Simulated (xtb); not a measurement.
**GFN0-xTB run of C3H5S (SMILES [CH2]C(C)=S)**

What is the energy change on altering one bond length of C3H5S at GFN0-xTB? 

Program for the calculation: xtb 6.7.1.

10 further runs of the same task are left out: 10 set aside as unsound or not needed.

**1. The molecule**

The species is C3H5S (9 atoms), meant as a doublet with charge 0. SMILES: `[CH2]C(C)=S`. The coordinates come from a GFN2-xTB relaxation.

Bond lengths: C1–C2 1.341 Å, C2–C3 1.495 Å, C2–S4 1.728 Å, C1–H5 1.076 Å, C1–H6 1.077 Å, C3–H7 1.089 Å, C3–H8 1.089 Å, C3–H9 1.087 Å. Some angles: C1–C2–C3 123.7°, C1–C2–S4 120.1°, C3–C2–S4 116.2°, C2–C1–H5 121.4°, C2–C1–H6 121.4°, C2–C3–H7 110.0°, C2–C3–H8 110.0°, C2–C3–H9 110.8°, H5–C1–H6 117.3°, H7–C3–H8 107.6°.

**2. Energy and forces at GFN0-xTB**

Input file in.coord:

```
$coord angs
    -0.7341400     1.0943400    -0.4585800  C
    -0.1211300    -0.0980300    -0.4655400  C
     0.6063500    -0.6622400     0.7119000  C
    -0.1458400    -1.0777100    -1.8883700  S
    -1.2496000     1.4645400    -1.3271500  H
    -0.7323200     1.7201700     0.4177800  H
     0.1595800    -1.6109700     1.0060400  H
     1.6458700    -0.8552100     0.4503400  H
     0.5712300     0.0251300     1.5535800  H
$end
```

Started as:

```console
$ xtb in.coord --grad --gfn0 -c 0 -u 1 > in.out 2> xtb.err
```

Output:

```text
* xtb version 6.7.1
[...]
[WARNING] Please study the warnings concerning your input carefully
-1- prog_main_parseArguments: The use of '--gfn0' is discouraged, please use '--gfn 0' next time
########################################################################
[...]
          :  # basis functions                  32          :
[...]
          :  # electrons                        23          :
[...]
 Zeroth order Hamiltonian       ...        0 min,  0.000 sec ( 10.438%)
[...]
         ::                     SUMMARY                     ::
         :::::::::::::::::::::::::::::::::::::::::::::::::::::
         :: total energy             -12.309822117586 Eh    ::
         :: gradient norm              0.028245388164 Eh/a0 ::
         :: HOMO-LUMO gap              3.882596327331 eV    ::
         ::.................................................::
         :: H0 energy                -12.464616651401 Eh    ::
         :: repulsion energy           0.172470994939 Eh    ::
         :: electrostat energy        -0.015559921584 Eh    ::
         :: -> Gsolv                   0.000000000000 Eh    ::
         ::    -> Gsasa                0.000000000000 Eh    ::
         ::    -> Gshift               0.000000000000 Eh    ::
         :: dispersion energy         -0.002116539540 Eh    ::
         :: short-range corr.          0.000000000000 Eh    ::
         :: add. restraining           0.000000000000 Eh    ::
         :: total charge               0.000000000000 e     ::
         :::::::::::::::::::::::::::::::::::::::::::::::::::::
[...]
        12        1.0242           -0.3951879             -10.7536 (HOMO)
        13                         -0.2525051              -6.8710 (LUMO)
[...]
     #   Z          covCN         q      C6AA      α(0)
     1   6 C        2.919    -0.381    41.178    10.490
     2   6 C        2.932     0.155    25.989     8.334
     3   6 C        3.799    -0.364    31.619     8.104
     4  16 S        1.100    -0.127   144.185    20.311
     5   1 H        0.926     0.169     1.273     1.764
     6   1 H        0.926     0.155     1.357     1.821
     7   1 H        0.925     0.133     1.513     1.924
     8   1 H        0.925     0.133     1.513     1.923
     9   1 H        0.925     0.127     1.560     1.953
[...]
          | TOTAL ENERGY              -12.309822117586 Eh   |
          | GRADIENT NORM               0.028245388164 Eh/α |
          | HOMO-LUMO GAP               3.882596327331 eV   |
           -------------------------------------------------
[...]
```

Standard error:

```text
normal termination of xtb
```

Run time: 0.025 s. Hardware: 1 thread of Intel Xeon Platinum 8488C (Sapphire Rapids), shared host.

**3. The distorted shape at the same level**

Input file input.xyz:

```xyz
9

C     -0.65680700     1.03880000    -0.32827100
C     -0.04379700    -0.15357000    -0.33523100
C      0.68368300    -0.71778000     0.84220900
S     -0.06850700    -1.13325000    -1.75806100
H     -1.24960000     1.46454000    -1.32715000
H     -0.65498700     1.66463000     0.54808900
H      0.23691300    -1.66651000     1.13634900
H      1.72320300    -0.91075000     0.58064900
H      0.64856300    -0.03041000     1.68388900
```

Started as:

```console
$ xtb input.xyz -c 0 --uhf 1 --grad --gfn 0 > xtb.out
```

Output:

```text
* xtb version 6.7.1
[...]
          :  # basis functions                  32          :
[...]
          :  # electrons                        23          :
[...]
 Zeroth order Hamiltonian       ...        0 min,  0.000 sec ( 10.998%)
[...]
         ::                     SUMMARY                     ::
         :::::::::::::::::::::::::::::::::::::::::::::::::::::
         :: total energy             -12.298689869566 Eh    ::
         :: gradient norm              0.084755277384 Eh/a0 ::
         :: HOMO-LUMO gap              3.883242052097 eV    ::
         ::.................................................::
         :: H0 energy                -12.439055561392 Eh    ::
         :: repulsion energy           0.157273091315 Eh    ::
         :: electrostat energy        -0.014792942851 Eh    ::
         :: -> Gsolv                   0.000000000000 Eh    ::
         ::    -> Gsasa                0.000000000000 Eh    ::
         ::    -> Gshift               0.000000000000 Eh    ::
         :: dispersion energy         -0.002114456638 Eh    ::
         :: short-range corr.          0.000000000000 Eh    ::
         :: add. restraining           0.000000000000 Eh    ::
         :: total charge               0.000000000000 e     ::
         :::::::::::::::::::::::::::::::::::::::::::::::::::::
[...]
        12        1.0234           -0.3951732             -10.7532 (HOMO)
        13                         -0.2524666              -6.8700 (LUMO)
[...]
     #   Z          covCN         q      C6AA      α(0)
     1   6 C        2.849    -0.334    39.485    10.266
     2   6 C        2.932     0.146    26.168     8.363
     3   6 C        3.799    -0.366    31.665     8.110
     4  16 S        1.100    -0.126   144.143    20.308
     5   1 H        0.856     0.138     1.485     1.909
     6   1 H        0.926     0.147     1.411     1.857
     7   1 H        0.925     0.133     1.509     1.921
     8   1 H        0.925     0.133     1.509     1.921
     9   1 H        0.925     0.126     1.564     1.956
[...]
          | TOTAL ENERGY              -12.298689869566 Eh   |
          | GRADIENT NORM               0.084755277384 Eh/α |
          | HOMO-LUMO GAP               3.883242052097 eV   |
           -------------------------------------------------
[...]
```

Standard error:

```text
normal termination of xtb
```

It took 0.025 s on 1 thread of Intel Xeon Platinum 8488C (Sapphire Rapids), shared host.

**4. Outcome**

At GFN0-xTB:

| quantity | value |
| --- | --- |
| first shape: total energy | -12.30982 Eh |
| first shape: dipole moment | 3.77 D |
| first shape: HOMO energy (partly filled) | -10.75 eV |
| first shape: LUMO energy | -6.87 eV |
| first shape: dispersion energy | -5.56 kJ/mol |
| first shape: largest force on an atom | 1.048 eV/Å |
| first shape: mean polarisability (D4 model) | 56.6 bohr³ |
| distorted shape: total energy | -12.29869 Eh |
| distorted shape: dipole moment | 3.88 D |
| distorted shape: HOMO energy (partly filled) | -10.75 eV |
| distorted shape: LUMO energy | -6.87 eV |
| distorted shape: dispersion energy | -5.55 kJ/mol |
| distorted shape: largest force on an atom | 3.170 eV/Å |
| distorted shape: mean polarisability (D4 model) | 56.6 bohr³ |
| energy change with the C1–H5 bond stretched from 1.076 to 1.237 Å | 0.303 eV |

In words: With the C1–H5 bond stretched from 1.076 to 1.237 Å the energy rises by 0.30 eV (7.0 kcal/mol). The first shape isn't relaxed at this level, so the change isn't measured from a minimum. The largest force (first shape) is 1.05 eV/Å: the shape isn't a stationary point for this species at this level.
